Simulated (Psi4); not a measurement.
**S2F2 (Thio-thionyl fluoride): wB97X-D/aug-cc-pVDZ (sweep point 8)**

Aim: the vertical singlet–triplet gap of S2F2 (Thio-thionyl fluoride) at wB97X-D/aug-cc-pVDZ (sweep point 8), from 2 runs. Input form: a Python script.

Program for the calculation: Psi4 1.11.

2 further runs of the same task are left out: 2 set aside as unsound or not needed.

### Step 1. Starting point

S2F2 has 4 atoms, charge 0, and is taken as a singlet. As SMILES, `FS(F)=S`. The coordinates come from a GFN2-xTB relaxation.

Bond lengths: F1–S2 1.681 Å, S2–F3 1.682 Å, S2–S4 1.873 Å. Angles: F1–S2–F3 90.0°, F1–S2–S4 108.4°, F3–S2–S4 108.4°.

### Step 2. A single-point energy at wB97X-D/aug-cc-pVDZ (sweep point 8)

calc.py reads:

```python
import psi4

psi4.set_memory(1600000000)
psi4.set_num_threads(1)
psi4.set_output_file('run.log', False)

molecule = psi4.geometry("""
F      0.766610     0.341640     1.237090
S     -0.514710    -0.073220     0.231030
F      0.333030    -1.428520    -0.291570
S     -0.584940     1.160090    -1.176550
symmetry c1
""")

options = {'basis': 'aug-cc-pVDZ', 'puream': True, 'scf_type': 'pk', 'dft_radial_points': 99, 'dft_spherical_points': 590}
psi4.set_options(options)

e_tot, wfn = psi4.energy("wb97x-d", return_wfn=True)
print(f'wb97x-d energy: {e_tot:.10f} Eh')
```

On the command line:

```bash
$ python calc.py
```

run.log, cut to the lines that bear on the results:

```text
[...]
  Running in c1 symmetry.
[...]
  Nuclear repulsion =  233.814951638961475
[...]
  Multiplicity = 1
[...]
  Nalpha       = 25
  Nbeta        = 25
[...]
    Number of basis functions: 100
[...]
   @RKS iter   1:  -995.86401947626007   -9.38967e-02   5.51773e-03 DIIS/ADIIS
[...]
   @RKS iter   9:  -995.99093935417693   -4.22743e-08   5.01468e-07 DIIS
[...]
    Orbital Energies [Eh]
    ---------------------
    Doubly Occupied:
       1A    -89.291034     2A    -89.088397     3A    -24.875030
       4A    -24.874769     5A     -8.285074     6A     -8.109492
       7A     -6.234277     8A     -6.233721     9A     -6.225322
      10A     -6.059415    11A     -6.052559    12A     -6.049912
      13A     -1.358221    14A     -1.314987    15A     -0.985408
      16A     -0.781774    17A     -0.655398    18A     -0.622884
      19A     -0.597853    20A     -0.551338    21A     -0.543887
      22A     -0.521515    23A     -0.462105    24A     -0.404059
      25A     -0.379242
[...]
  @RKS Final Energy:  -995.99093935417693
   => Energetics <=
    Nuclear Repulsion Energy =            233.8149516389614746
    One-Electron Energy =               -1842.5189602795687733
    Two-Electron Energy =                 665.0667432556087988
    DFT Exchange-Correlation Energy =     -52.3532742384495080
    Empirical Dispersion Energy =          -0.0003997307288943
    VV10 Nonlocal Energy =                  0.0000000000000000
    Total Energy =                       -995.9909393541769305
[...]
 Multipole Moments:
 ------------------------------------------------------------------------------------
     Multipole            Electronic (a.u.)      Nuclear  (a.u.)        Total (a.u.)
 ------------------------------------------------------------------------------------
 L = 1.  Multiply by 2.5417464519 to convert [e a0] to [Debye]
 Dipole X            :          0.7311181           -1.3230281           -0.5919100
 Dipole Y            :         -1.1455896            1.3076640            0.1620744
 Dipole Z            :          1.1199769           -1.1375940           -0.0176171
 Magnitude           :                                                    0.6139511
[...]
```

Standard output:

```text
wb97x-d energy: -995.9909393542 Eh
```

It took 34 s on 1 thread of Intel Xeon Platinum 8259CL at 2.50GHz (Skylake/Cascade Lake), shared host; peak memory 0.87 GiB.

### Step 3. The triplet, same level

run.py reads:

```python
import psi4

psi4.set_memory(1600000000)
psi4.set_num_threads(1)
psi4.set_output_file('run.log', False)

geom = psi4.geometry("""
0 3
F      0.766610     0.341640     1.237090
S     -0.514710    -0.073220     0.231030
F      0.333030    -1.428520    -0.291570
S     -0.584940     1.160090    -1.176550
symmetry c1
""")

psi4.set_options({
    'basis': 'aug-cc-pVDZ',
    'reference': 'uks',
    'puream': True,
    'scf_type': 'pk',
    'dft_radial_points': 99,
    'dft_spherical_points': 590,
    'maxiter': 150,
})

e, wfn = psi4.energy("wb97x-d", return_wfn=True)
print(f'wb97x-d energy: {e:.10f} Eh')
```

On the command line:

```bash
$ python run.py
```

run.log, cut to the lines that bear on the results:

```text
[...]
  Running in c1 symmetry.
[...]
  Nuclear repulsion =  233.814951638961475
[...]
  Multiplicity = 3
[...]
  Nalpha       = 26
  Nbeta        = 24
[...]
    Number of basis functions: 100
[...]
   @UKS iter   1:  -995.76027556859606    9.84720e-03   5.04983e-03 ADIIS/DIIS
[...]
   @UKS iter  11:  -995.86601204697217   -5.99478e-07   9.97920e-07 DIIS
[...]
   @S^2 Observed:                2.012782401E+00
[...]
    Orbital Energies [Eh]
    ---------------------
    Alpha Occupied:
       1A    -89.236968     2A    -89.133923     3A    -24.858872
       4A    -24.858490     5A     -8.239209     6A     -8.153668
       7A     -6.188137     8A     -6.186181     9A     -6.182863
      10A     -6.107362    11A     -6.099964    12A     -6.091410
      13A     -1.348180    14A     -1.305605    15A     -1.000649
      16A     -0.797814    17A     -0.654511    18A     -0.625622
      19A     -0.599509    20A     -0.550380    21A     -0.533427
      22A     -0.508695    23A     -0.470766    24A     -0.437223
      25A     -0.432890    26A     -0.253768
    Alpha Virtual:
[...]
  @UKS Final Energy:  -995.86601204697217
   => Energetics <=
    Nuclear Repulsion Energy =            233.8149516389614746
    One-Electron Energy =               -1842.7079211312627649
    Two-Electron Energy =                 665.4115845526559951
    DFT Exchange-Correlation Energy =     -52.3842273765980408
    Empirical Dispersion Energy =          -0.0003997307288943
    VV10 Nonlocal Energy =                  0.0000000000000000
    Total Energy =                       -995.8660120469721733
[...]
 Multipole Moments:
 ------------------------------------------------------------------------------------
     Multipole            Electronic (a.u.)      Nuclear  (a.u.)        Total (a.u.)
 ------------------------------------------------------------------------------------
 L = 1.  Multiply by 2.5417464519 to convert [e a0] to [Debye]
 Dipole X            :          0.7923013           -1.3230281           -0.5307269
 Dipole Y            :         -0.8327444            1.3076640            0.4749196
 Dipole Z            :          0.7408345           -1.1375940           -0.3967595
 Magnitude           :                                                    0.8152532
[...]
```

Standard output:

```text
wb97x-d energy: -995.8660120470 Eh
```

Run time: 43 s. Hardware: 1 thread of Intel Xeon Platinum 8259CL at 2.50GHz (Skylake/Cascade Lake), shared host; peak memory 0.87 GiB.

### Step 4. Summary of results

At wB97X-D/aug-cc-pVDZ (sweep point 8):

| quantity | value |
| --- | --- |
| singlet: total energy | -995.99094 Eh |
| singlet: dipole moment | 1.56 D |
| singlet: HOMO energy | -10.32 eV |
| singlet: LUMO energy | -1.19 eV |
| singlet: HOMO–LUMO gap | 9.13 eV |
| singlet: dispersion energy | -1.05 kJ/mol |
| triplet: total energy | -995.86601 Eh |
| triplet: dipole moment | 2.07 D |
| triplet: HOMO energy (highest over α and β) | -6.91 eV |
| triplet: LUMO energy (lowest over α and β) | -4.56 eV |
| triplet: dispersion energy | -1.05 kJ/mol |
| triplet: ⟨S²⟩ | 2.013 |
| vertical energy of the triplet above the singlet | 3.399 eV |

What this shows: At this shape the triplet lies 3.40 eV (328 kJ/mol) above the singlet.
